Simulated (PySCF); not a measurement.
Spectrum to structure. Method: TDDFT PBE0/def2-SVPD, vertical, gas phase, core orbitals frozen in the response in PySCF 2.14.0, density-fitted response routines. Geometries: GFN2-xTB, one conformer each.

```
state  E (eV)       f
   S1    5.79  0.0018
   S2    6.29  0.0053
   S3    6.54  0.0032
   S4    6.82   0.034
   S5    6.84   0.028
   S6    6.99   0.010
```

Triplets computed (Tamm–Dancoff): 4.60, 4.83 eV.

**Question.** Which candidate is it? All have the formula C6H6.
A. `C=CC#CC=C`
B. `C#CCC=C=C`
C. `C=C1C=CC=C1`

**Answer.** B. Its S1, at 5.79 eV, is the highest among the candidates; the nearest of the others has S1 at 4.65 eV. S1 is HOMO→LUMO (79%). Löwdin shares by element: HOMO carbon 77% or more (atoms not listed hold the other 23%); LUMO carbon 66% or more, hydrogen 6% or more (atoms not listed hold the other 28%). At the same level the other candidates give, for their lowest levels:
- `C=CC#CC=C`: 4.65 eV (f 0.000); 4.71 eV (f 0.084); 5.35 eV (f 0.023); 6.10 eV (f 1.062); 6.68 eV (f 0.000); T1 3.23 eV; HOMO -6.83, LUMO -1.09 eV
- `C=C1C=CC=C1`: 3.34 eV (f 0.008); 5.42 eV (f 0.378); 6.14 eV (f 0.000); 6.38 eV (f 0.000); 6.87 eV (f 0.000); T1 2.23 eV; HOMO -6.40, LUMO -1.96 eV

Conformer computed: `[CH:1]#[C:2][CH2:3][CH:4]=[C:5]=[CH2:6]`: C2–C3–C4–C5 123°.

Cost: 3 timed runs behind this (TDDFT PBE0/def2-SVPD; inputs of 12 atoms) took 14 to 18 s of wall time each, on one thread of Arm Neoverse V2 or Intel Xeon Platinum 8488C (where recorded). Some hosts were shared with other jobs, which can slow a run.
